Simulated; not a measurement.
Molecular dynamics of CH10Si2

The input (input.yaml):

```yaml
crystal:
  periodic: [false, false, false]
  atoms:
    - { symbol: Si, position_ang: [-0.217096, -0.045979, 0.149582] }
    - { symbol: C, position_ang: [0.301408, 0.113582, 2.259946] }
    - { symbol: H, position_ang: [-0.2961, 0.234114, 3.176031] }
    - { symbol: H, position_ang: [0.825306, -0.844616, 2.307356] }
    - { symbol: H, position_ang: [0.996841, 0.952354, 2.178043] }
    - { symbol: H, position_ang: [1.287284, -0.169004, -0.008828] }
    - { symbol: H, position_ang: [-0.513932, 1.135014, -0.711778] }
    - { symbol: H, position_ang: [-0.712654, -1.391177, -0.237815] }
    - { symbol: Si, position_ang: [-2.776002, 0.426637, 0.878853] }
    - { symbol: H, position_ang: [-3.332412, 0.097589, -0.474305] }
    - { symbol: H, position_ang: [-3.582651, -0.369349, 1.865193] }
    - { symbol: H, position_ang: [-3.122158, 1.866361, 1.126557] }
    - { symbol: H, position_ang: [-0.882833, 0.215373, 1.646165] }
basis:
  gaussian: { orbitals: "6-31G*" }
hamiltonian:
  xc: pbe0
  dispersion: d4
md:
  timestep: 0.5
  n_steps: 129
  ensemble: nve
  temperature: 300.0
  initial_velocities: maxwell_boltzmann
  seed: 11184
```

Command:

```bash
$ dft run input.yaml --threads 1 --pin off --max-ram 2048MiB --backend cpu --events-out ev --progress --plain --runs-dir out
```

It starts at the highest image of a converged band. Of that band: Neighbouring images differ by up to 2.8 eV, so the band resolves the path poorly. A vibrational analysis at the climbing image gives one clearly imaginary mode, 1482i cm⁻¹: a first-order saddle point.

Output, in part (step lines, the closing report, with atoms numbered from 0):

```
md step     0: t =     0.00 fs  T =   300.0 K  F+E_penalty+E_count = -16942.14310608 eV  E_kin = 0.426558 eV  conserved = -16941.71654808 eV  (24 SCF iters)
md step     1: t =     0.50 fs  T =   293.7 K  F+E_penalty+E_count = -16942.13405054 eV  E_kin = 0.417618 eV  conserved = -16941.71643271 eV  (24 SCF iters)
md step     2: t =     1.00 fs  T =   276.3 K  F+E_penalty+E_count = -16942.10892763 eV  E_kin = 0.392806 eV  conserved = -16941.71612185 eV  (25 SCF iters)
md step     3: t =     1.50 fs  T =   251.0 K  F+E_penalty+E_count = -16942.07264382 eV  E_kin = 0.356947 eV  conserved = -16941.71569698 eV  (24 SCF iters)
md step     4: t =     2.00 fs  T =   222.7 K  F+E_penalty+E_count = -16942.03192405 eV  E_kin = 0.316670 eV  conserved = -16941.71525434 eV  (22 SCF iters)
md step     5: t =     2.50 fs  T =   196.1 K  F+E_penalty+E_count = -16941.99377107 eV  E_kin = 0.278882 eV  conserved = -16941.71488921 eV  (23 SCF iters)
md step     6: t =     3.00 fs  T =   175.3 K  F+E_penalty+E_count = -16941.96395328 eV  E_kin = 0.249275 eV  conserved = -16941.71467829 eV  (23 SCF iters)
md step     7: t =     3.50 fs  T =   162.6 K  F+E_penalty+E_count = -16941.94579426 eV  E_kin = 0.231130 eV  conserved = -16941.71466437 eV  (23 SCF iters)
[... lines left out ...]
Total energy: -16945.13841534 eV, -622.7223509364 hartree
Atom 0 at    -0.807971    -0.024727    -0.714614 Å, force     2.216665     1.063149     0.051948 eV/Å
Atom 1 at     0.730062     0.255450     4.189874 Å, force    -0.974899     1.870307    -0.756258 eV/Å
Atom 2 at     1.133883    -0.212368     5.061695 Å, force     0.451466    -0.106451     0.875673 eV/Å
Atom 3 at    -0.172537    -0.347732     3.918138 Å, force     0.692234     0.626956    -0.191184 eV/Å
Atom 4 at     1.516980     0.256406     3.392363 Å, force    -0.853217    -0.039997     0.476569 eV/Å
Atom 5 at     0.258966     0.411921     0.324749 Å, force    -0.397563    -0.040944    -0.727870 eV/Å
Atom 6 at    -0.496339     0.696112    -1.986123 Å, force    -0.268438    -0.146294     0.025317 eV/Å
Atom 7 at    -0.538998    -1.438332    -0.756717 Å, force    -0.012777    -1.051575    -0.389569 eV/Å
Atom 8 at    -2.477498     0.342986     0.670792 Å, force    -2.183714    -0.392437     0.748136 eV/Å
Atom 9 at    -3.870220    -0.247537     0.424885 Å, force     0.607330     0.352379    -0.081905 eV/Å
Atom 10 at    -1.916696    -0.433876     1.785407 Å, force     0.072433    -0.249694     0.433975 eV/Å
Atom 11 at    -2.617211     1.719023     1.160291 Å, force    -0.021998     0.463856    -0.036992 eV/Å
Atom 12 at     0.407243     1.371139     4.420872 Å, force     0.672478    -2.349256    -0.427839 eV/Å
Dipole moment:    -0.059144     0.009930    -0.132815 e Å
```

The steps, from the saved trajectory:

```tsv
time (fs)	T (K)	potential energy less start (eV)	conserved less start (meV/atom)
0	300	0.000	0.00
2	223	0.111	0.10
4	158	0.204	0.13
6	168	0.189	0.05
8	131	0.242	0.12
10	154	0.209	0.12
12	272	0.041	0.12
14	432	-0.190	-0.14
16	420	-0.167	0.23
18	643	-0.489	-0.14
20	724	-0.602	0.07
22	870	-0.808	0.12
24	1179	-1.251	-0.07
26	1344	-1.483	0.08
28	1667	-1.946	-0.16
30	1911	-2.291	-0.03
32	2003	-2.421	0.06
34	2191	-2.688	0.03
36	2363	-2.935	-0.11
38	2449	-3.056	-0.03
40	2506	-3.136	-0.01
42	2485	-3.106	0.06
44	2559	-3.212	0.03
46	2614	-3.292	-0.11
48	2526	-3.164	0.12
50	2537	-3.182	-0.09
52	2439	-3.042	0.02
54	2342	-2.903	0.04
56	2282	-2.818	0.03
58	2281	-2.815	0.09
60	2380	-2.960	-0.16
62	2316	-2.866	0.11
64	2378	-2.954	0.00
```

The run went to its last step. The conserved energy stayed within 0.24 meV per atom of its start (net change -0.015 meV per atom), so the integration is sound. The kinetic energy rose, since the run started high on the potential surface and went downhill. It ends in pieces (CH4 + H6Si2), so much of that is their flight and rotation, not heat. A run of 0.065 ps of so small a system gives no equilibrium averages. The orbitals stay closed-shell, which can raise the energy where a bond breaks towards radicals; this wasn't checked here.

Between its relaxed ends the band would form Si1–Si9, C2–H13 and break Si1–C2, Si9–H13. These pairs go: Si1–Si9 2.70 → 2.20 Å, C2–H13 1.34 → 1.18 Å, Si1–C2 2.18 → 5.15 Å, Si9–H13 2.05 → 4.84 Å. In the last frame they stand as after the step (other bonds may differ from the relaxed reactants and products). Also parted: Si1–H13 1.66 → 5.46 Å. It ends as CH4 + H6Si2. Pairs count as bonded within 1.25 times the sum of covalent radii (0.12 Å more for H–H).

Last frame:

```xyz
13
Properties=species:S:1:pos:R:3
Si -0.808 -0.025 -0.715
C 0.730 0.255 4.190
H 1.134 -0.212 5.062
H -0.172 -0.348 3.918
H 1.517 0.256 3.392
H 0.259 0.412 0.325
H -0.496 0.696 -1.986
H -0.539 -1.438 -0.757
Si -2.478 0.343 0.671
H -3.870 -0.247 0.425
H -1.917 -0.434 1.785
H -2.617 1.719 1.160
H 0.407 1.371 4.421
```

The run took 6.4 min on 1 thread of Arm Neoverse V2 (shared host), peak memory 0.14 GiB.
